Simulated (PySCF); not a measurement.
Another site gives an ion 54404.25 eV lower (`O=[CH][GeH3]`) at the level PBE-D3(BJ)/def2-TZVP // TPSSh-D3(BJ)/def2-TZVP (PySCF).

Excitations are Tamm–Dancoff values on a coarser integration grid. The basis has no diffuse functions, so Rydberg states are missing or too high.

Z-matrix (Å, degrees):
```
C
H 1 1.0911
H 1 1.0976 2 108.37
C 1 1.5056 2 108.90 3 -116.38
O 4 1.2072 1 125.13 2 -0.99
H 4 1.1141 5 120.20 1 179.24
C 1 1.5348 2 111.81 3 120.27
H 7 1.0912 1 110.48 2 -62.07
H 7 1.0921 8 108.20 1 -121.56
H 7 1.0932 8 107.91 9 -116.75
```
Charge 0, spin multiplicity 1.

### Question
What is the computed brightest of the four lowest singlets (TDA), dipole moment, total energy, LUMO and HOMO (TPSSh-D3(BJ)/def2-TZVP (PySCF))?

### Answer

The brightest of the four lowest singlets (TDA) is 8.00 eV. The dipole moment is 2.89 D and the total energy is -193.2349 Ha. The LUMO is -1.26 eV and the HOMO is -6.52 eV.
